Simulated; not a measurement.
Rock-salt SrS, treated with PBE (plane waves, PAW).

Run with plane-wave cutoff 520 eV, 10×10×10 k mesh, Fermi–Dirac smearing 0.01 eV, scalar-relativistic PAW data made under PBE.

Cell (relaxed at this level):

SrS is taken in the cubic space group Fm-3m (No. 225), the rock salt structure, Pearson symbol cF8. Lattice parameters: a = b = c = 6.057 Å, α = β = γ = 90.00°. Sr on 4a sees 6 S at 3.028 Å (octahedral). S on 4b is surrounded by 6 Sr at 3.028 Å (octahedral). (Neighbours: up to the widest gap in distance over summed covalent radii, below 1.35, at either atom; cation-cation and far metal-metal contacts left out.)
(The calculation used a cell of 2 atoms; values per cell refer to that cell.)

Problem. Give the computed smallest direct gap on the k points sampled, band gap, bulk modulus B0 and Γ–Γ gap.

Solution. 
- smallest direct gap on the k points sampled = 2.98 eV
- band gap = 2.52 eV
- bulk modulus B0 = 48.6 GPa
- Γ–Γ gap = 3.58 eV

Spin–orbit coupling is not included.

Static lattice: no zero-point or thermal effects.

The result took roughly 22 core-seconds.
